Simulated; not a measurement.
Nudged elastic band run: C2H7B

Input file:

```yaml
crystal:
  periodic: [false, false, false]
  atoms:
    - { symbol: C, position_ang: [-0.946958, 0.838258, -0.58125] }
    - { symbol: B, position_ang: [0.098406, -0.317144, -0.434111] }
    - { symbol: C, position_ang: [0.902256, -0.645538, 0.868075] }
    - { symbol: H, position_ang: [-1.917037, 0.419001, -0.887741] }
    - { symbol: H, position_ang: [-0.658928, 1.497272, -1.413595] }
    - { symbol: H, position_ang: [-1.100099, 1.451515, 0.312767] }
    - { symbol: H, position_ang: [0.302832, -1.008365, -1.40273] }
    - { symbol: H, position_ang: [0.74398, -1.696265, 1.15196] }
    - { symbol: H, position_ang: [0.678431, -0.011357, 1.732122] }
    - { symbol: H, position_ang: [1.980317, -0.578578, 0.657404] }
magnetization:
  spin_polarized: true
basis:
  gaussian: { orbitals: "6-31G*" }
hamiltonian:
  xc: pbe0
  dispersion: d4
neb:
  order_check: false
  images: 5
  f_tol: 0.05
  max_iterations: 60
  spring: 0.1
  final_atoms:
    - { symbol: C, position_ang: [-0.88369568, 0.87450165, -0.60503847] }
    - { symbol: B, position_ang: [0.10871517, -0.32655331, -0.45664122] }
    - { symbol: C, position_ang: [0.84225818, -0.69095597, 0.87682934] }
    - { symbol: H, position_ang: [-1.89730659, 0.43661644, -0.6184986] }
    - { symbol: H, position_ang: [-0.78822953, 1.3994185, -1.56323668] }
    - { symbol: H, position_ang: [-0.85987622, 1.60017702, 0.21530344] }
    - { symbol: H, position_ang: [0.31814281, -1.01396555, -1.42637178] }
    - { symbol: H, position_ang: [0.8984293, -1.77136351, 1.05508724] }
    - { symbol: H, position_ang: [0.45475894, -0.19165794, 1.77140976] }
    - { symbol: H, position_ang: [1.89000363, -0.36741833, 0.75405798] }
  initial_path:
    images:
      - { positions_ang: [[-0.946958, 0.838258, -0.58125], [0.098406, -0.317144, -0.434111], [0.902256, -0.645538, 0.868075], [-1.917037, 0.419001, -0.887741], [-0.658928, 1.497272, -1.413595], [-1.100099, 1.451515, 0.312767], [0.302832, -1.008365, -1.40273], [0.74398, -1.696265, 1.15196], [0.678431, -0.011357, 1.732122], [1.980317, -0.578578, 0.657404]] }
      - { positions_ang: [[-0.93220233, 0.88354874, -0.57471306], [0.06660838, -0.29468717, -0.46150769], [0.85862937, -0.63813976, 0.8431185], [-1.75601185, 0.1557138, -0.81441838], [-0.63493412, 1.56792845, -1.40174664], [-1.05076164, 1.49035056, 0.3425117], [0.25298358, -0.98012639, -1.42631011], [0.67644506, -1.67375737, 1.14471278], [0.65045608, 0.03077038, 1.70770713], [1.95198747, -0.59280223, 0.64354677]] }
      - { positions_ang: [[-0.91744667, 0.92883948, -0.56817611], [0.03481077, -0.27223034, -0.48890438], [0.81500274, -0.63074151, 0.818162], [-1.59498671, -0.10757339, -0.74109576], [-0.61094024, 1.63858489, -1.38989829], [-1.00142429, 1.52918611, 0.3722564], [0.20313516, -0.95188778, -1.44989023], [0.60891013, -1.65124975, 1.13746557], [0.62248116, 0.07289775, 1.68329225], [1.92365794, -0.60702646, 0.62968954]] }
      - { positions_ang: [[-0.902691, 0.97413022, -0.56163917], [0.00301315, -0.24977351, -0.51630106], [0.77137611, -0.62334327, 0.7932055], [-1.43396156, -0.37086059, -0.66777314], [-0.58694636, 1.70924134, -1.37804993], [-0.95208693, 1.56802167, 0.40200109], [0.15328674, -0.92364917, -1.47347034], [0.54137519, -1.62874212, 1.13021835], [0.59450624, 0.11502513, 1.65887738], [1.89532842, -0.6212507, 0.61583231]] }
      - { positions_ang: [[-0.89635923, 0.9409207, -0.5761056], [0.03824715, -0.27536678, -0.49641445], [0.79500347, -0.64588084, 0.82108012], [-1.5884099, -0.10170158, -0.6513483], [-0.65404075, 1.60596706, -1.43977885], [-0.92135003, 1.57874012, 0.33976854], [0.20823876, -0.95375463, -1.45777082], [0.66039323, -1.67628259, 1.10517465], [0.5479238, 0.01279744, 1.69638817], [1.89355349, -0.53663991, 0.66190753]] }
      - { positions_ang: [[-0.89002746, 0.90771118, -0.59057204], [0.07348116, -0.30096004, -0.47652783], [0.81863082, -0.66841841, 0.84895473], [-1.74285824, 0.16745743, -0.63492345], [-0.72113514, 1.50269278, -1.50150777], [-0.89061312, 1.58945857, 0.27753599], [0.26319078, -0.98386009, -1.4420713], [0.77941127, -1.72382305, 1.08013094], [0.50134137, -0.08943025, 1.73389897], [1.89177856, -0.45202912, 0.70798276]] }
      - { positions_ang: [[-0.88369568, 0.87450165, -0.60503847], [0.10871517, -0.32655331, -0.45664122], [0.84225818, -0.69095597, 0.87682934], [-1.89730659, 0.43661644, -0.6184986], [-0.78822953, 1.3994185, -1.56323668], [-0.85987622, 1.60017702, 0.21530344], [0.31814281, -1.01396555, -1.42637178], [0.8984293, -1.77136351, 1.05508724], [0.45475894, -0.19165794, 1.77140976], [1.89000363, -0.36741833, 0.75405798]] }
```

Launched with:

```bash
$ dft run input.yaml --threads 1 --pin off --max-ram 2048MiB --backend cpu --events-out ev --progress --plain --runs-dir out
```

Output, in part (warnings, iteration lines, the closing report on the highest movable image, with atoms numbered from 0):

```
NEB end point (image 0): max|allowed force component| = 1.272e-2 eV/Å (the criterion of neb.relax_end_points is 1.000e-2)
NEB end point (image 6): max|allowed force component| = 1.713e-2 eV/Å (the criterion of neb.relax_end_points is 1.000e-2)
WARN: NEB: the barrier is in doubt: the path turns back at the climbing image. Check it with more images (neb.images), a lower neb.f_tol or relaxed end points
NEB iter   1: max|band force component| = 3.420e0 eV/Å  barrier→ = 2.4947 eV  barrier← = 2.4968 eV  Δτ_max = 0.1984 Å  (172 SCF iters)
NEB iter   2: max|band force component| = 2.668e0 eV/Å  barrier→ = 1.0704 eV  barrier← = 1.0725 eV  Δτ_max = 0.1999 Å  (139 SCF iters)
NEB iter   3: max|band force component| = 2.029e0 eV/Å  barrier→ = 0.5472 eV  barrier← = 0.5494 eV  Δτ_max = 0.1962 Å  (138 SCF iters)
NEB iter   4: max|band force component| = 8.254e-1 eV/Å  barrier→ = 0.2301 eV  barrier← = 0.2322 eV  Δτ_max = 0.2000 Å  (127 SCF iters)
NEB iter   5: max|band force component| = 5.599e-1 eV/Å  barrier→ = 0.0837 eV  barrier← = 0.0859 eV  Δτ_max = 0.1958 Å  (131 SCF iters)
NEB iter   6: max|band force component| = 2.130e-1 eV/Å  barrier→ = 0.0130 eV  barrier← = 0.0151 eV  CI = image 3  Δτ_max = 0.0381 Å  (122 SCF iters)
NEB iter   7: max|band force component| = 1.167e-1 eV/Å  barrier→ = 0.0068 eV  barrier← = 0.0090 eV  CI = image 3  Δτ_max = 0.0404 Å  (118 SCF iters)
NEB iter   8: max|band force component| = 7.217e-2 eV/Å  barrier→ = 0.0057 eV  barrier← = 0.0078 eV  CI = image 3  Δτ_max = 0.0464 Å  (117 SCF iters)
NEB iter   9: max|band force component| = 3.817e-2 eV/Å  barrier→ = 0.0049 eV  barrier← = 0.0071 eV  CI = image 3  Δτ_max = 0.0601 Å  (114 SCF iters)
NEB iter  10: max|band force component| = 8.803e-2 eV/Å  barrier→ = 0.0036 eV  barrier← = 0.0057 eV  CI = image 3  Δτ_max = 0.0301 Å  (24 SCF iters)
NEB iter  11: max|band force component| = 5.687e-2 eV/Å  barrier→ = 0.0025 eV  barrier← = 0.0046 eV  CI = image 3  Δτ_max = 0.0601 Å  (118 SCF iters)
NEB iter  12: max|band force component| = 3.583e-1 eV/Å  barrier→ = 0.0055 eV  barrier← = 0.0077 eV  CI = image 2  Δτ_max = 0.0301 Å  (119 SCF iters)
NEB iter  13: max|band force component| = 1.221e-1 eV/Å  barrier→ = 0.0006 eV  barrier← = 0.0027 eV  CI = image 3  Δτ_max = 0.0550 Å  (118 SCF iters)
NEB iter  14: max|band force component| = 3.151e-2 eV/Å  barrier→ = 0.0002 eV  barrier← = 0.0023 eV  CI = image 3  Δτ_max = 0.0274 Å  (118 SCF iters)
NEB iter  15: max|band force component| = 2.957e-2 eV/Å  barrier→ = -0.0002 eV  barrier← = 0.0019 eV  CI = image 3  Δτ_max = 0.0000 Å  (143 SCF iters)
Total energy: -2860.72851206 eV, -105.1298337467 hartree
Atom 0 at    -0.918290     0.872618    -0.573546 Å, force    -0.011805    -0.005625     0.002682 eV/Å
Atom 1 at     0.141504    -0.273625    -0.469459 Å, force     0.029479     0.020610    -0.003855 eV/Å
Atom 2 at     0.880041    -0.678807     0.850735 Å, force    -0.020763    -0.026283     0.000732 eV/Å
Atom 3 at    -1.905006     0.378536    -0.599607 Å, force     0.000377     0.004992    -0.001524 eV/Å
Atom 4 at    -0.857456     1.433693    -1.513521 Å, force     0.003117    -0.002255     0.000258 eV/Å
Atom 5 at    -0.931516     1.570647     0.270237 Å, force     0.000420    -0.000545     0.000592 eV/Å
Atom 6 at     0.384886    -0.914373    -1.463231 Å, force    -0.009567    -0.007101     0.001732 eV/Å
Atom 7 at     0.707113    -1.743356     1.066510 Å, force     0.008264     0.007295     0.004051 eV/Å
Atom 8 at     0.614909    -0.093325     1.737059 Å, force    -0.000936     0.002412     0.001112 eV/Å
Atom 9 at     1.967016    -0.603209     0.697723 Å, force     0.001413     0.006500    -0.005780 eV/Å
Dipole moment:    -0.029395     0.026736     0.072364 e Å
```

The run converged. The band force fell under the threshold earlier too, but the program's further tests of the path sent the band on. The highest image is an end point: on this band no image between the ends rises above it.

Final band:

```
image  path coordinate (Å)  energy (eV)
    0                 0.00        0.000
    1                 0.28       -0.001
    2                 0.56       -0.001
    3                 0.76        0.000
    4                 0.87       -0.001
    5                 1.06       -0.002
    6                 1.27       -0.002
```

Run time: 99 s on 1 thread of Intel(R) Xeon(R) 6975P-C (Granite Rapids) (shared host), peak memory 0.16 GiB.
